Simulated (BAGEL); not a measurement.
# C4H8 (trans-2-butene): HF/STO-3G (density fitting with cc-pvqz-jkfit)

Aim: the vertical singlet–triplet gap of C4H8 (trans-2-butene) at HF/STO-3G (density fitting with cc-pvqz-jkfit), from 2 runs. 

Program for the calculation: BAGEL 1.2.2.

### 1 The molecule

C4H8: 12 atoms, total charge 0, spin state singlet. SMILES: `C/C=C/C`. The coordinates come from a PBE0-D4/def2-TZVP relaxation.

Bond lengths: C1–C2 1.490 Å, C2–C3 1.327 Å, C3–C4 1.490 Å, C1–H5 1.095 Å, C1–H6 1.095 Å, C1–H7 1.092 Å, C2–H8 1.090 Å, C3–H9 1.090 Å, C4–H10 1.095 Å, C4–H11 1.095 Å, C4–H12 1.092 Å. Some angles: C1–C2–C3 125.1°, C2–C3–C4 125.1°, C1–C2–H8 116.4°, C3–C2–H8 118.4°, C2–C1–H5 111.2°, C2–C1–H6 111.2°, C2–C1–H7 111.4°, C2–C3–H9 118.4°, C4–C3–H9 116.4°, C3–C4–H10 111.2°.

### 2 A single-point energy at HF/STO-3G (density fitting with cc-pvqz-jkfit)

Contents of calc.json:

```json
{ "bagel" : [

{
  "title" : "molecule",
  "basis" : "sto-3g",
  "df_basis" : "cc-pvqz-jkfit",
  "angstrom" : "true",
  "geometry" : [
    { "atom" : "C", "xyz" : [      -1.357520,       1.360870,       0.322360 ] },
    { "atom" : "C", "xyz" : [      -0.620850,       0.069370,       0.223920 ] },
    { "atom" : "C", "xyz" : [       0.620880,      -0.069360,      -0.223820 ] },
    { "atom" : "C", "xyz" : [       1.357530,      -1.360880,      -0.322360 ] },
    { "atom" : "H", "xyz" : [      -2.274070,       1.341310,      -0.276210 ] },
    { "atom" : "H", "xyz" : [      -1.662430,       1.566040,       1.353690 ] },
    { "atom" : "H", "xyz" : [      -0.744560,       2.196050,      -0.022790 ] },
    { "atom" : "H", "xyz" : [      -1.157810,      -0.821560,       0.548900 ] },
    { "atom" : "H", "xyz" : [       1.157790,       0.821580,      -0.548900 ] },
    { "atom" : "H", "xyz" : [       1.661520,      -1.566400,      -1.353890 ] },
    { "atom" : "H", "xyz" : [       2.274590,      -1.341100,       0.275400 ] },
    { "atom" : "H", "xyz" : [       0.744910,      -2.195930,       0.023680 ] }
  ]
},

{ "title" : "hf" },

{ "title" : "print", "file" : "orbitals.molden", "orbitals" : "true" }

]}
```

Command:

```console
BAGEL_NUM_THREADS=1 BAGEL calc.json > calc.out
```

The log of the run:

```text
* using 1 threads per process

  ===============================================================
  ===============================================================

  *** Geometry ***

  { "atom" : "C", "xyz" : [     -2.565341,      2.571672,      0.609172 ] },
  { "atom" : "C", "xyz" : [     -1.173236,      0.131090,      0.423147 ] },
  { "atom" : "C", "xyz" : [      1.173293,     -0.131071,     -0.422959 ] },
  { "atom" : "C", "xyz" : [      2.565360,     -2.571690,     -0.609172 ] },
  { "atom" : "H", "xyz" : [     -4.297369,      2.534709,     -0.521961 ] },
  { "atom" : "H", "xyz" : [     -3.141537,      2.959387,      2.558103 ] },
  { "atom" : "H", "xyz" : [     -1.407014,      4.149933,     -0.043067 ] },
  { "atom" : "H", "xyz" : [     -2.187944,     -1.552523,      1.037271 ] },
  { "atom" : "H", "xyz" : [      2.187906,      1.552561,     -1.037271 ] },
  { "atom" : "H", "xyz" : [      3.139818,     -2.960067,     -2.558481 ] },
  { "atom" : "H", "xyz" : [      4.298352,     -2.534312,      0.520431 ] },
  { "atom" : "H", "xyz" : [      1.407676,     -4.149706,      0.044749 ] },

  Number of auxiliary basis functions:      832

  Since a DF basis is specified, we compute 2- and 3-index integrals:
    o Being stored without compression. Storage requirement is 0.005 GB

  Number of basis functions:       28
  Number of electrons      :       32

    * METHOD: MOLECULE                             0.59

  *** RHF ***

  === Nuclear Repulsion ===
   116.2767495647

      * DIIS with orbital gradients will be used.

  === RHF iteration (sto-3g) ===
      0       -154.21869211          0.00792836           0.03
      1       -154.24262351          0.00200593           0.03
      2       -154.24415389          0.00030791           0.03
      3       -154.24418148          0.00001405           0.03
      4       -154.24418154          0.00000178           0.03
      5       -154.24418154          0.00000022           0.03
      6       -154.24418154          0.00000005           0.03
      7       -154.24418154          0.00000000           0.03
    * SCF iteration converged.

    * Permanent dipole moment:
           (    0.000015,     0.000012,     0.000046) a.u.

    * METHOD: HF                                   0.33

    * METHOD: PRINT                                0.00

  ===============================================================
```

Wall time 1.1 s (1 thread of Arm Neoverse V2, shared host); peak memory 0.084 GiB.

### 3 The triplet at the same level

Contents of job.json:

```json
{ "bagel": [

{
  "title": "molecule",
  "basis": "sto-3g",
  "df_basis": "cc-pvqz-jkfit",
  "angstrom": true,
  "geometry": [
    { "atom": "C", "xyz": [   -1.357520,    1.360870,    0.322360 ] },
    { "atom": "C", "xyz": [   -0.620850,    0.069370,    0.223920 ] },
    { "atom": "C", "xyz": [    0.620880,   -0.069360,   -0.223820 ] },
    { "atom": "C", "xyz": [    1.357530,   -1.360880,   -0.322360 ] },
    { "atom": "H", "xyz": [   -2.274070,    1.341310,   -0.276210 ] },
    { "atom": "H", "xyz": [   -1.662430,    1.566040,    1.353690 ] },
    { "atom": "H", "xyz": [   -0.744560,    2.196050,   -0.022790 ] },
    { "atom": "H", "xyz": [   -1.157810,   -0.821560,    0.548900 ] },
    { "atom": "H", "xyz": [    1.157790,    0.821580,   -0.548900 ] },
    { "atom": "H", "xyz": [    1.661520,   -1.566400,   -1.353890 ] },
    { "atom": "H", "xyz": [    2.274590,   -1.341100,    0.275400 ] },
    { "atom": "H", "xyz": [    0.744910,   -2.195930,    0.023680 ] }
  ]
},
{ "title": "uhf", "nopen": 2 },
{ "title": "print", "file": "orbitals.molden", "orbitals": true }

]}
```

Command:

```console
BAGEL_NUM_THREADS=1 BAGEL job.json > job.out
```

The log of the run:

```text
* using 1 threads per process

  ===============================================================
  ===============================================================

  *** Geometry ***

  { "atom" : "C", "xyz" : [     -2.565341,      2.571672,      0.609172 ] },
  { "atom" : "C", "xyz" : [     -1.173236,      0.131090,      0.423147 ] },
  { "atom" : "C", "xyz" : [      1.173293,     -0.131071,     -0.422959 ] },
  { "atom" : "C", "xyz" : [      2.565360,     -2.571690,     -0.609172 ] },
  { "atom" : "H", "xyz" : [     -4.297369,      2.534709,     -0.521961 ] },
  { "atom" : "H", "xyz" : [     -3.141537,      2.959387,      2.558103 ] },
  { "atom" : "H", "xyz" : [     -1.407014,      4.149933,     -0.043067 ] },
  { "atom" : "H", "xyz" : [     -2.187944,     -1.552523,      1.037271 ] },
  { "atom" : "H", "xyz" : [      2.187906,      1.552561,     -1.037271 ] },
  { "atom" : "H", "xyz" : [      3.139818,     -2.960067,     -2.558481 ] },
  { "atom" : "H", "xyz" : [      4.298352,     -2.534312,      0.520431 ] },
  { "atom" : "H", "xyz" : [      1.407676,     -4.149706,      0.044749 ] },

  Number of auxiliary basis functions:      832

  Since a DF basis is specified, we compute 2- and 3-index integrals:
    o Being stored without compression. Storage requirement is 0.005 GB

  Number of basis functions:       28
  Number of electrons      :       32

    * METHOD: MOLECULE                             0.60

  *** Open-shell HF ***

  === Nuclear Repulsion ===
   116.2767495647

      * DIIS with orbital gradients will be used.

  === UHF iteration (sto-3g) ===
      0       -154.05765949          0.01931986           0.07
      1       -154.10450305          0.00581142           0.07
      2       -154.11017208          0.00194735           0.07
      3       -154.11132290          0.00034808           0.07
      4       -154.11146476          0.00007914           0.07
      5       -154.11151717          0.00000788           0.07
      6       -154.11152753          0.00000338           0.07
      7       -154.11153165          0.00000135           0.07
      8       -154.11153210          0.00000072           0.07
      9       -154.11153212          0.00000047           0.07
     10       -154.11153213          0.00000004           0.07
     11       -154.11153213          0.00000001           0.07
     12       -154.11153213          0.00000000           0.07
    * SCF iteration converged.

    * S^2 (UHF) is 2.0230

    * Permanent dipole moment:
           (    0.000014,     0.000009,     0.000031) a.u.

    * METHOD: UHF                                  0.98

    * METHOD: PRINT                                0.00

  ===============================================================
```

It took 1.8 s on 1 thread of Arm Neoverse V2, shared host; peak memory 0.084 GiB.

### 4 Summary of results

At HF/STO-3G (density fitting with cc-pvqz-jkfit):

```
                                        quantity          value
                           singlet: total energy  -154.24418 Eh
                          singlet: dipole moment         0.00 D
                            singlet: HOMO energy       -7.91 eV
                            singlet: LUMO energy        8.82 eV
                          singlet: HOMO–LUMO gap       16.74 eV
                           triplet: total energy  -154.11153 Eh
                          triplet: dipole moment         0.00 D
                                   triplet: ⟨S²⟩          2.023
vertical energy of the triplet above the singlet       3.610 eV
```

At this shape the triplet lies 3.61 eV (83 kcal/mol) above the singlet. In a minimal basis such a difference can be off by several eV, whatever the method.
